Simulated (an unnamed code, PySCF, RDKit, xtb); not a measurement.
Complex: HCl (SMILES Cl) (first 2 atoms) with HCl (SMILES Cl); geometry from B3LYP-D3(BJ)/def2-TZVP, rigid monomers moved along the line of their centres of mass till Cl1···H4 is 4.48 Å.
(charge 0, multiplicity 1):
```xyz
4

Cl    -0.16304     0.37939    -0.10163
H      0.96354    -0.22873    -0.19615
Cl     0.64702     0.01883     5.56939
H      0.27397     0.20416     4.35053
```

Monomers are frozen at their geometry in the pair; levels with a basis set take the counterpoise correction. Rows marked so take none. RDKit's UFF carries no charges.

Correlated levels freeze the cores. Rows in 3-21G, 6-31G* carry no dispersion term and start afresh at each structure (6-31G* with six Cartesian d functions). MP2/6-31G* freezes PySCF's default core.

Codes used: unnamed code (Gaussian basis) for Hartree–Fock, density functionals and correlated methods; PySCF for 3-21G rows, 6-31G* rows; RDKit for the force fields; xtb for the GFN methods. Each number belongs to the level named beside it.

```json
[
 {"level": "UFF", "interaction energy (meV)": "-4.0"},
 {"level": "GFN2-xTB", "interaction energy (meV)": "-14.5"},
 {"level": "HF/3-21G (no counterpoise)", "interaction energy (meV)": "-12.5"},
 {"level": "PBE/def2-TZVPPD", "interaction energy (meV)": "-12.4"},
 {"level": "B3LYP/def2-TZVPPD", "interaction energy (meV)": "…"},
 {"level": "PBE0/def2-TZVPPD", "interaction energy (meV)": "-12.1"},
 {"level": "MP2/6-31G* (no counterpoise)", "interaction energy (meV)": "-14.2"},
 {"level": "MP2/aug-cc-pV(Q+d)Z", "interaction energy (meV)": "…"},
 {"level": "SCS-MP2/aug-cc-pV(Q+d)Z", "interaction energy (meV)": "-13.9"}
]
```

Complete the blanks.


- B3LYP/def2-TZVPPD, interaction energy (meV): -9.1
- MP2/aug-cc-pV(Q+d)Z, interaction energy (meV): -15.2

The unnamed code is a first-principles code.
